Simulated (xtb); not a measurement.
# AlH2O (SMILES [OH][AlH]): GFN2-xTB

What is the vertical ionisation energy of AlH2O at GFN2-xTB? 

The calculation is run with xtb 6.7.1 later snapshot.

8 further runs of the same task are left out: 8 set aside as unsound or not needed.

## (1) Starting point

AlH2O: 4 atoms, total charge 0, spin state doublet. SMILES: `[OH][AlH]`. Geometry: a GFN2-xTB relaxation, a rough one for these elements and not checked as a minimum.

Bond lengths: O1–Al2 1.646 Å, O1–H3 0.950 Å, Al2–H4 1.585 Å. Angles: O1–Al2–H4 120.9°, Al2–O1–H3 175.3°.

## (2) Energy and gradient at GFN2-xTB

xcontrol reads:

```
$chrg 0
$spin 1
$end
```

in.coord reads:

```
$coord angs
     0.2281900    -0.6993600     0.4601500  O
     0.2134200     0.9011500     0.0749300  Al
     0.1884200    -1.6347700     0.6217000  H
    -0.6300300     1.4329800    -1.1567800  H
$end
```

Launch:

```
$ xtb --grad --gfn 2 --json -I xcontrol -- in.coord > in.out 2> xtb.err
```

Log:

```text
* xtb version 6.7.1
[...]
          :  # basis functions                  16          :
[...]
          :  # electrons                        11          :
[...]
          :  Hamiltonian                  GFN2-xTB          :
[...]
          :  net charge                          0          :
          :  unpaired electrons                  1          :
[...]
   *** convergence criteria satisfied after 11 iterations ***
[...]
         ::                     SUMMARY                     ::
         :::::::::::::::::::::::::::::::::::::::::::::::::::::
         :: total energy              -6.162727137272 Eh    ::
         :: gradient norm              0.000209916589 Eh/a0 ::
         :: HOMO-LUMO gap              2.992922219218 eV    ::
         ::.................................................::
         :: SCC energy                -6.203213218363 Eh    ::
         :: -> isotropic ES            0.037370701082 Eh    ::
         :: -> anisotropic ES          0.003516858719 Eh    ::
         :: -> anisotropic XC         -0.002561217533 Eh    ::
         :: -> dispersion             -0.001087852424 Eh    ::
         :: repulsion energy           0.040486081091 Eh    ::
         :: add. restraining           0.000000000000 Eh    ::
         :: total charge               0.000000000000 e     ::
         :::::::::::::::::::::::::::::::::::::::::::::::::::::
[...]
         6        1.0000           -0.2947333              -8.0201 (HOMO)
         7                         -0.1847455              -5.0272 (LUMO)
[...]
     #   Z          covCN         q      C6AA      α(0)
     1   8          1.541    -0.472    22.391     6.384
     2  13          1.607     0.329   193.981    34.170
     3   1          0.806     0.301     0.717     1.330
     4   1          0.872    -0.158     8.158     4.473
[...]
     #   Z sym  total        # sym  WBO       # sym  WBO       # sym  WBO
 ---------------------------------------------------------------------------
     1   8      2.293 --     2      1.417     3      0.862
     2  13      2.390 --     1      1.417     4      0.930
     3   1      0.909 --     1      0.862
     4   1      0.948 --     2      0.930
 ---------------------------------------------------------------------------
[...]
molecular dipole:
                 x           y           z       tot (Debye)
 q only:        0.225      -0.174       0.335
   full:        0.210      -0.285       0.342       1.252
molecular quadrupole (traceless):
[...]
          | TOTAL ENERGY               -6.162727137272 Eh   |
          | GRADIENT NORM               0.000209916589 Eh/α |
          | HOMO-LUMO GAP               2.992922219218 eV   |
           -------------------------------------------------
[...]
```

Standard error:

```text
normal termination of xtb
```

It took 0.018 s on 1 thread of Arm Neoverse V2, shared host.

## (3) The singlet cation, same level

xcontrol reads:

```
$chrg 1
$spin 0
$end
```

start.xyz reads:

```xyz
4

O      0.228190    -0.699360     0.460150
Al     0.213420     0.901150     0.074930
H      0.188420    -1.634770     0.621700
H     -0.630030     1.432980    -1.156780
```

Launch:

```
$ xtb start.xyz --json -I xcontrol --grad --gfn 2 > out.txt
```

Log:

```text
* xtb version 6.7.1
[...]
          :  # basis functions                  16          :
[...]
          :  # electrons                        10          :
[...]
          :  Hamiltonian                  GFN2-xTB          :
[...]
          :  net charge                          1          :
          :  unpaired electrons                  0          :
[...]
   *** convergence criteria satisfied after 13 iterations ***
[...]
         ::                     SUMMARY                     ::
         :::::::::::::::::::::::::::::::::::::::::::::::::::::
         :: total energy              -5.704545281581 Eh    ::
         :: gradient norm              0.067294493351 Eh/a0 ::
         :: HOMO-LUMO gap              2.514053992050 eV    ::
         ::.................................................::
         :: SCC energy                -5.745031362673 Eh    ::
         :: -> isotropic ES            0.163420880122 Eh    ::
         :: -> anisotropic ES         -0.007272647431 Eh    ::
         :: -> anisotropic XC          0.007282735039 Eh    ::
         :: -> dispersion             -0.000668699457 Eh    ::
         :: repulsion energy           0.040486081091 Eh    ::
         :: add. restraining           0.000000000000 Eh    ::
         :: total charge               1.000000000000 e     ::
         :::::::::::::::::::::::::::::::::::::::::::::::::::::
[...]
         5        2.0000           -0.7149467             -19.4547 (HOMO)
         6                         -0.6225569             -16.9406 (LUMO)
[...]
     #   Z          covCN         q      C6AA      α(0)
     1   8          1.541    -0.399    20.914     6.169
     2  13          1.607     0.758   175.614    32.512
     3   1          0.806     0.421     0.448     1.051
     4   1          0.872     0.220     1.008     1.572
[...]
     #   Z sym  total        # sym  WBO       # sym  WBO       # sym  WBO
 ---------------------------------------------------------------------------
     1   8      2.456 --     2      1.643     3      0.771
     2  13      2.591 --     1      1.643     4      0.903
     3   1      0.823 --     1      0.771
     4   1      0.952 --     2      0.903
 ---------------------------------------------------------------------------
[...]
molecular dipole:
                 x           y           z       tot (Debye)
 q only:        0.021       1.115      -0.226
   full:        0.186       1.514      -0.101       3.886
molecular quadrupole (traceless):
[...]
          | TOTAL ENERGY               -5.704545281581 Eh   |
          | GRADIENT NORM               0.067294493351 Eh/α |
          | HOMO-LUMO GAP               2.514053992050 eV   |
           -------------------------------------------------
[...]
```

Standard error:

```text
normal termination of xtb
```

Wall time 0.016 s (1 thread of Arm Neoverse V2, shared host).

## (4) Outcome

At GFN2-xTB:

| quantity | value |
| --- | --- |
| doublet AlH2O: total energy | -6.16273 Eh |
| doublet AlH2O: dipole moment | 1.25 D |
| doublet AlH2O: HOMO energy (partly filled) | -8.02 eV |
| doublet AlH2O: LUMO energy | -5.03 eV |
| doublet AlH2O: dispersion energy | -2.86 kJ/mol |
| doublet AlH2O: largest force on an atom | 0.008 eV/Å |
| doublet AlH2O: mean polarisability (D4 model) | 46.4 bohr³ |
| singlet cation: total energy | -5.70455 Eh |
| singlet cation: HOMO energy | -19.45 eV |
| singlet cation: LUMO energy | -16.94 eV |
| singlet cation: HOMO–LUMO gap | 2.51 eV |
| singlet cation: dispersion energy | -1.76 kJ/mol |
| singlet cation: largest force on an atom | 2.533 eV/Å |
| singlet cation: mean polarisability (D4 model) | 41.3 bohr³ |
| vertical ionisation energy (to the singlet cation) | 12.468 eV |

In words: The vertical ionisation energy comes to 12.47 eV (1203 kJ/mol). Only the singlet of the ionised species was computed; a triplet could lie lower. No empirical shift is applied, and without it xTB methods put this difference several eV too high. Mulliken charges (singlet cation) run from -0.40 on O1 to +0.76 on Al2.
